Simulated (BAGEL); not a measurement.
**C5HN (penta-2,4-diynenitrile): levels of theory compared**

Aim: a comparison of 4 runs (B3LYP/6-31G*, B3LYP/def2-SVP, PBE0/def2-SVP, RI-MP2/def2-SVP) of C5HN (penta-2,4-diynenitrile). 

The results are computed with BAGEL 1.2.2.

15 further runs of the same task are left out: 9 that didn't finish, 6 set aside as unsound or not needed.

### Step 1. The system as given

The species is C5HN (7 atoms), meant as a singlet with charge 0. SMILES: `C#CC#CC#N`. The coordinates come from a GFN2-xTB relaxation.

Bond lengths: C1–C2 1.207 Å, C2–C3 1.350 Å, C3–C4 1.216 Å, C4–C5 1.355 Å, C5–N6 1.151 Å, C1–H7 1.049 Å. Angles: C1–C2–C3 179.4°, C2–C3–C4 179.8°, C3–C4–C5 179.4°, C4–C5–N6 179.8°, C2–C1–H7 179.6°.

### Step 2. A single-point energy at B3LYP/6-31G(d) (density fitting with qzvpp-jkfit, spherical functions) (run 1)

Contents of job.json:

```json
{ "bagel": [

{
  "title": "molecule",
  "basis": "6-31gs.json",
  "df_basis": "qzvpp-jkfit",
  "angstrom": "true",
  "geometry": [
    { "atom": "C", "xyz": [       1.512020,      -1.180560,      -1.689380 ] },
    { "atom": "C", "xyz": [       0.789280,      -0.627800,      -0.896910 ] },
    { "atom": "C", "xyz": [      -0.008070,      -0.005770,      -0.003000 ] },
    { "atom": "C", "xyz": [      -0.724000,       0.554310,       0.805470 ] },
    { "atom": "C", "xyz": [      -1.515250,       1.191580,       1.702190 ] },
    { "atom": "N", "xyz": [      -2.188220,       1.729710,       2.464810 ] },
    { "atom": "H", "xyz": [       2.134240,      -1.661470,      -2.383180 ] }
  ]
},

{
  "title": "ks",
  "xc_func": "b3lyp"
},

{
  "title": "print",
  "file": "orbitals.molden",
  "orbitals": "true"
}

]}
```

The basis set 6-31G* is read from a file made from the Basis Set Exchange's data (not shown).

Command:

```bash
$ BAGEL_NUM_THREADS=1 BAGEL job.json > job.out
```

What it wrote:

```text
* using 1 threads per process

  ===============================================================
  ===============================================================

  *** Geometry ***

  { "atom" : "C", "xyz" : [      2.857304,     -2.230935,     -3.192466 ] },
  { "atom" : "C", "xyz" : [      1.491523,     -1.186370,     -1.694914 ] },
  { "atom" : "C", "xyz" : [     -0.015250,     -0.010904,     -0.005669 ] },
  { "atom" : "C", "xyz" : [     -1.368162,      1.047494,      1.522118 ] },
  { "atom" : "C", "xyz" : [     -2.863408,      2.251760,      3.216673 ] },
  { "atom" : "N", "xyz" : [     -4.135137,      3.268678,      4.657816 ] },
  { "atom" : "H", "xyz" : [      4.033129,     -3.139723,     -4.503558 ] },

  Number of auxiliary basis functions:      470

  Since a DF basis is specified, we compute 2- and 3-index integrals:
    o Being stored without compression. Storage requirement is 0.028 GB

  Number of basis functions:       86
  Number of electrons      :       38

    * METHOD: MOLECULE                             0.16

  *** Kohn-Sham DFT ***

    * Removing 10653 points whose weight is below 1.00e-10
    * Grid points: 93689

  === Nuclear Repulsion ===
   144.5996590452

       - DIIS with orbital gradients will be used.

  === KS iteration (b3lyp / 6-31gs.json) ===
      0       -206.09012596          0.16203384           0.26
      1       -188.69939731          0.17838854           0.25
      2       -187.27276176          0.18770906           0.31
      3       -233.52144436          0.12746161           0.26
      4       -232.18239342          0.09745850           0.26
      5       -238.66063543          0.09165148           0.26
      6       -245.41730369          0.02506397           0.25
      7       -245.37558121          0.02477202           0.25
      8       -245.04631238          0.03809316           0.26
      9       -245.70307070          0.00690365           0.26
     10       -245.71587595          0.00379933           0.26
     11       -245.72124634          0.00138657           0.25
     12       -245.72186615          0.00070652           0.25
     13       -245.72206145          0.00007005           0.26
     14       -245.72206403          0.00001238           0.25
     15       -245.72206411          0.00000343           0.25
     16       -245.72206412          0.00000208           0.26
     17       -245.72206412          0.00000228           0.25
     18       -245.72206412          0.00000019           0.26
     19       -245.72206412          0.00000016           0.26
     20       -245.72206412          0.00000002           0.30
     21       -245.72206412          0.00000002           0.27
     22       -245.72206412          0.00000001           0.25
     23       -245.72206412          0.00000000           0.25
    * SCF iteration converged.

    * Permanent dipole moment:
           (   -1.062300,     0.838767,     1.196768) a.u.

    * METHOD: KS                                   6.67

    * METHOD: PRINT                                0.01

  ===============================================================
```

Wall time 7.2 s (1 thread of Intel Xeon 6975P-C (Granite Rapids), shared host); peak memory 0.38 GiB.

### Step 3. A single-point energy at B3LYP/def2-SVP (density fitting with qzvpp-jkfit) (run 2)

Contents of job.json:

```json
{ "bagel" : [

{
  "title" : "molecule",
  "basis" : "svp",
  "df_basis" : "qzvpp-jkfit",
  "angstrom" : true,
  "geometry" : [
    { "atom" : "C", "xyz" : [    1.512020,   -1.180560,   -1.689380 ] },
    { "atom" : "C", "xyz" : [    0.789280,   -0.627800,   -0.896910 ] },
    { "atom" : "C", "xyz" : [   -0.008070,   -0.005770,   -0.003000 ] },
    { "atom" : "C", "xyz" : [   -0.724000,    0.554310,    0.805470 ] },
    { "atom" : "C", "xyz" : [   -1.515250,    1.191580,    1.702190 ] },
    { "atom" : "N", "xyz" : [   -2.188220,    1.729710,    2.464810 ] },
    { "atom" : "H", "xyz" : [    2.134240,   -1.661470,   -2.383180 ] }
  ]
},
{
  "title" : "ks",
  "xc_func" : "b3lyp"
},
{
  "title" : "print",
  "file" : "orbitals.molden",
  "orbitals" : true
}

]}
```

Command:

```bash
$ BAGEL_NUM_THREADS=1 BAGEL job.json > job.out
```

What it wrote:

```text
* using 1 threads per process

  ===============================================================
  ===============================================================

  *** Geometry ***

  { "atom" : "C", "xyz" : [      2.857304,     -2.230935,     -3.192466 ] },
  { "atom" : "C", "xyz" : [      1.491523,     -1.186370,     -1.694914 ] },
  { "atom" : "C", "xyz" : [     -0.015250,     -0.010904,     -0.005669 ] },
  { "atom" : "C", "xyz" : [     -1.368162,      1.047494,      1.522118 ] },
  { "atom" : "C", "xyz" : [     -2.863408,      2.251760,      3.216673 ] },
  { "atom" : "N", "xyz" : [     -4.135137,      3.268678,      4.657816 ] },
  { "atom" : "H", "xyz" : [      4.033129,     -3.139723,     -4.503558 ] },

  Number of auxiliary basis functions:      470

  Since a DF basis is specified, we compute 2- and 3-index integrals:
    o Being stored without compression. Storage requirement is 0.030 GB

  Number of basis functions:       89
  Number of electrons      :       38

    * METHOD: MOLECULE                             0.15

  *** Kohn-Sham DFT ***

    * Removing 10653 points whose weight is below 1.00e-10
    * Grid points: 93689

  === Nuclear Repulsion ===
   144.5996590452

       - DIIS with orbital gradients will be used.

  === KS iteration (b3lyp / svp) ===
      0       -205.95403859          0.12579296           0.30
      1       -191.89152376          0.14997158           0.27
      2       -190.74496768          0.17294954           0.36
      3       -236.37386064          0.09448984           0.26
      4       -243.65767117          0.06009263           0.26
      5       -245.10738630          0.02933415           0.26
      6       -244.88226295          0.03460904           0.26
      7       -245.46841353          0.01251594           0.26
      8       -245.53017108          0.00570281           0.27
      9       -245.53754235          0.00419510           0.28
[... 11 lines of this table left out ...]
     21       -245.54829013          0.00000003           0.28
     22       -245.54829013          0.00000002           0.28
     23       -245.54829013          0.00000002           0.27
     24       -245.54829013          0.00000001           0.26
    * SCF iteration converged.

    * Permanent dipole moment:
           (   -1.018579,     0.802636,     1.145627) a.u.

    * METHOD: KS                                   7.28

    * METHOD: PRINT                                0.01

  ===============================================================
```

It took 7.8 s on 1 thread of Intel Xeon 6975P-C (Granite Rapids), shared host; peak memory 0.39 GiB.

Run 3 isn't shown in full; the table further down has it.

### Step 4. The energy at RI-MP2/def2-SVP (density fitting with qzvpp-jkfit) (run 4)

Contents of mp2.json:

```json
{ "bagel": [

{
  "title": "molecule",
  "basis": "svp",
  "df_basis": "qzvpp-jkfit",
  "angstrom": true,
  "geometry": [
    { "atom": "C", "xyz": [    1.512020,   -1.180560,   -1.689380 ] },
    { "atom": "C", "xyz": [    0.789280,   -0.627800,   -0.896910 ] },
    { "atom": "C", "xyz": [   -0.008070,   -0.005770,   -0.003000 ] },
    { "atom": "C", "xyz": [   -0.724000,    0.554310,    0.805470 ] },
    { "atom": "C", "xyz": [   -1.515250,    1.191580,    1.702190 ] },
    { "atom": "N", "xyz": [   -2.188220,    1.729710,    2.464810 ] },
    { "atom": "H", "xyz": [    2.134240,   -1.661470,   -2.383180 ] }
  ]
},
{
  "title": "hf"
},
{
  "title": "mp2",
  "ncore": 6
}

]}
```

Command:

```bash
$ BAGEL_NUM_THREADS=1 BAGEL mp2.json > mp2.out
```

What it wrote:

```text
* using 1 threads per process

  ===============================================================
  ===============================================================

  *** Geometry ***

  { "atom" : "C", "xyz" : [      2.857304,     -2.230935,     -3.192466 ] },
  { "atom" : "C", "xyz" : [      1.491523,     -1.186370,     -1.694914 ] },
  { "atom" : "C", "xyz" : [     -0.015250,     -0.010904,     -0.005669 ] },
  { "atom" : "C", "xyz" : [     -1.368162,      1.047494,      1.522118 ] },
  { "atom" : "C", "xyz" : [     -2.863408,      2.251760,      3.216673 ] },
  { "atom" : "N", "xyz" : [     -4.135137,      3.268678,      4.657816 ] },
  { "atom" : "H", "xyz" : [      4.033129,     -3.139723,     -4.503558 ] },

  Number of auxiliary basis functions:      470

  Since a DF basis is specified, we compute 2- and 3-index integrals:
    o Being stored without compression. Storage requirement is 0.030 GB

  Number of basis functions:       89
  Number of electrons      :       38

    * METHOD: MOLECULE                             0.17

  *** RHF ***

  === Nuclear Repulsion ===
   144.5996590452

      * DIIS with orbital gradients will be used.

  === RHF iteration (svp) ===
      0       -243.87993240          0.01451293           0.05
      1       -243.96831842          0.01134660           0.04
      2       -244.02870354          0.00256375           0.04
      3       -244.03286776          0.00073762           0.04
      4       -244.03319215          0.00022530           0.04
      5       -244.03322605          0.00006967           0.04
      6       -244.03323018          0.00003441           0.04
      7       -244.03323081          0.00001224           0.04
      8       -244.03323089          0.00000233           0.04
      9       -244.03323089          0.00000114           0.04
     10       -244.03323089          0.00000047           0.04
     11       -244.03323089          0.00000012           0.04
     12       -244.03323089          0.00000005           0.04
     13       -244.03323089          0.00000002           0.04
     14       -244.03323089          0.00000001           0.06
    * SCF iteration converged.

    * Permanent dipole moment:
           (   -1.109612,     0.873554,     1.247110) a.u.

    * METHOD: HF                                   0.75

  *** RHF ***

  === Nuclear Repulsion ===
   144.5996590452

      * DIIS with orbital gradients will be used.

  === RHF iteration (svp) ===
      0       -244.03323089          0.00000000           0.04
    * SCF iteration converged.

    * Permanent dipole moment:
           (   -1.109611,     0.873553,     1.247110) a.u.

  === DF-MP2 calculation ===

    * freezing 6 orbitals
    * 3-index integral transformation done
    * assembly done

      MP2 correlation energy:   -0.7719349427      0.04

      MP2 total energy:       -244.8051658341

    * METHOD: MP2                                  0.13

  ===============================================================
```

Wall time 1.4 s (1 thread of Intel Xeon 6975P-C (Granite Rapids), shared host); peak memory 0.12 GiB.

### Step 5. The series

```tsv
run	level	frozen core orbitals	energy (Eh)	dipole moment (D)	HOMO energy (eV)	LUMO energy (eV)	wall time
1	B3LYP/6-31G* (density fitting with qzvpp-jkfit, spherical functions)	–	-245.722064	4.59	-7.71	-2.27	7.2 s
2	B3LYP/def2-SVP (density fitting with qzvpp-jkfit)	–	-245.548290	4.40	-7.95	-2.50	7.8 s
3	PBE0/def2-SVP (density fitting with qzvpp-jkfit)	–	-245.245062	4.46	-8.24	-2.40	7.2 s
4	RI-MP2/def2-SVP (density fitting with qzvpp-jkfit)	6	-244.805166	–	–	–	1.4 s
```

### Step 6. Results

```
                                          quantity          value
                               run 4: total energy  -244.80517 Eh
run 4: correlation energy (6 core orbitals frozen)     -771.9 mEh
```

In words: Over runs 1, 2, 3 the dipole moment (its size) runs from 4.40 D (B3LYP/def2-SVP) to 4.59 D (B3LYP/6-31G*). Over runs 1, 2, 3 the HOMO–LUMO gap runs from 5.44 eV (B3LYP/6-31G*) to 5.85 eV (PBE0/def2-SVP). The two ends differ in method and basis. Totals of different functionals can't be ranked against each other. All runs together took 24 s, the longest 7.8 s.
